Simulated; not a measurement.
# How the elastic constant C33 of anti-La2O3-type Mg3Sb2 moves with the method

No measured value is used here.

| level (code) | value (GPa) | cell (Å³/atom) |
|---|---|---|
| LDA | 87.1 | 24.94 |
| PBE | ? | 26.60 |
| PBEsol | 81.3 | 25.76 |
| r²SCAN | 86.3 | 26.18 |

Problem. Fill in the missing entries.

Solution. 
- PBE, value (GPa): 76.7

Each level is taken at its own relaxed cell. Cutoffs differ between the levels. The program's density-functional and Hartree–Fock values are scalar-relativistic unless marked +SOC, with PAW data made under PBE.
